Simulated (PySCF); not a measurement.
Compound: C4H3ClO.
Atom-mapped SMILES: `[CH3:1][C:2]#[C:3][C:4](=[O:5])[Cl:6]`

A calculation gives these core lines: C 1s: 291.22 (area 1), 291.62 (area 1), 292.42 (area 1), 295.28 (area 1) eV; O 1s: 538.36 eV; Cl 1s: 2828.73 eV; Cl 2p3/2: 206.16 eV.

Level of theory: delta-SCF UKS SCAN, pcX-2 on the ionised atom, pcseg-1 elsewhere, spin-free X2C (PySCF). Geometry: PBE0-D3(BJ)/def2-SVP; no solvent, vibrations or thermal averaging.

(1) Order the carbon atoms by C 1s binding energy.

Answers

(1) 291.22 eV: C3 (alkyne carbon); 291.62 eV: C2 (alkyne carbon); 292.42 eV: C1 (propargylic carbon); 295.28 eV: C4 (acyl halide carbon). The listed C 1s values span 4.06 eV, from C3 (bonded to C (triple bond) and C) to C4 (bonded to O (double bond), Cl and C). Summing the Pauling electronegativity differences to the bonded atoms, each weighted by its formal bond order, gives 0.00 for the lowest site and +2.39 for the highest; no listed site has a larger sum than the highest. The smallest sum, -1.05, belongs to C1, 1.20 eV above the lowest.

Bonded neighbours of each site: C1: C and 3 H; C2: C (triple bond) and C; C3: C (triple bond) and C; C4: O (double bond), Cl and C; O5: C (double bond); Cl6: C.

Q: Which photon energy gives electrons from C 1s of C4 a kinetic energy of 20 eV, and what is their de Broglie wavelength?

A: hν = 295.28 + 20 = 315.28 eV, recoil neglected; λ = 12.264 Å/√(E/eV) = 2.74 Å.

The unrestricted hole states depart most from a pure doublet (⟨S²⟩ = 0.75; over 0.85 named) for C 1s of C2 (0.87), which makes this value less certain. Spin–orbit coupling isn't in the SCF: each 2p doublet comes from a relaxed spin-free hole plus a matrix of the shell (mean-field spin–orbit coupling and the ground-state 2p splitting), with 2p3/2 averaged over its two sublevels. 2p1/2 minus 2p3/2 (ligand field included): Cl 1.65 eV.

Time and hardware: the PySCF run behind this (9 atoms in its input) took 38 s of wall time on one thread of Arm Neoverse V2, with a peak memory of 0.53 GiB. The host was shared, so the time is rough.
